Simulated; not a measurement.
System: C3H3, charge 0, doublet. C3H3 (SMILES [C]#CC, doublet).
B3LYP-D3(BJ)/def2-TZVP minimum from the program:
```xyz
6

C      0.1102     0.0659     0.3263
C     -0.1374    -0.0523     1.5446
C      0.0300    -0.0005    -1.1193
H      0.0061     0.9982    -1.5605
H      0.8683    -0.5625    -1.5367
H     -0.8913    -0.5141    -1.4127
```
Charge 0, spin multiplicity 2.

Atomisation energy term by term, kcal/mol (programs: the program). Radicals and triplets start from unrestricted determinants; spin-orbit coupling is neglected. Correlated methods leave the cores frozen. Rows without X2C or -DK are non-relativistic. CBS(X,Y): correlation extrapolated as X^-3, Hartree-Fock from the larger set. A bracket is a step between two methods taken in the basis named. 'core' is core correlation in cc-pwCVTZ, 'X2C' scalar relativity in cc-pVTZ-DK, both at CCSD(T). For partners of very few electrons the exact lower level stands in for a higher one. The UHF reference of C3H3 ([C]#CC, doublet) is spin-contaminated (<S^2> up to 0.09 over the pure value in the sets run). The determinant of C3H3 ([C]#CC, doublet) is a saddle point of the SCF energy; a lower one exists, which strains HF and MP2.

```json
[
 {"term": "Hartree-Fock", "basis": "cc-pVQZ", "kcal/mol": "405.82"},
 {"term": "CCSD correlation", "basis": "CBS(cc-pVTZ,cc-pVQZ)", "kcal/mol": "143.88"},
 {"term": "(T)", "basis": "CBS(cc-pVTZ,cc-pVQZ)", "kcal/mol": "12.36"},
 {"term": "CCSDT(Q) - CCSD(T)", "basis": "cc-pVDZ", "kcal/mol": "1.06"},
 {"term": "core correlation", "basis": "cc-pwCVTZ", "kcal/mol": "2.95"},
 {"term": "scalar relativity", "basis": "X2C, cc-pVTZ-DK", "kcal/mol": "-0.45"},
 {"term": "minus zero-point energy", "basis": "B3LYP-D3(BJ)/def2-TZVP, harmonic", "kcal/mol": "-26.06"},
 {"term": "sum: D0", "basis": "", "kcal/mol": "539.6"}
]
```
